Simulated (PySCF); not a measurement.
C4H5N, charge +1, quartet, at a GFN2-xTB geometry of the parent state (a state made from the parent by changing its charge; the spin is typed, not shown lowest).

Here is a job for PySCF.
```python
from pyscf import gto, scf, dft

mol = gto.Mole()
mol.atom = '''
    H     0.023319   -0.005694    2.121335
    N     0.012260   -0.002994    1.115307
    C    -0.001043    1.107468    0.332876
    C     0.008294   -1.109239    0.326823
    C    -0.013699    0.707232   -0.974338
    C    -0.007764   -0.701991   -0.978186
    H    -0.000540    2.091539    0.758768
    H     0.017096   -2.095581    0.747335
    H    -0.025862    1.345969   -1.835154
    H    -0.014564   -1.336098   -1.842478
'''
mol.basis = '3-21g'
mol.charge = 1
mol.spin = 3
mol.verbose = 4
mol.build()

mf = dft.ROKS(mol)
mf.xc = 'lda,vwn'
mf.kernel()
mf.analyze()
```

Problem. Estimate the nuclear repulsion energy that SVWN5/3-21G returns for this input.

Solution. 162.3121 Eh

Problem. Give the total energy at the level SVWN5/3-21G.

Solution. -206.635210 Ha

Problem. Predict the number of basis functions from SVWN5/3-21G.

Solution. 55

The total energy belongs to the state on which the SCF converged, which isn't shown to be the lowest. The nuclear repulsion depends only on the geometry, and the number of basis functions only on the atoms and the basis set.
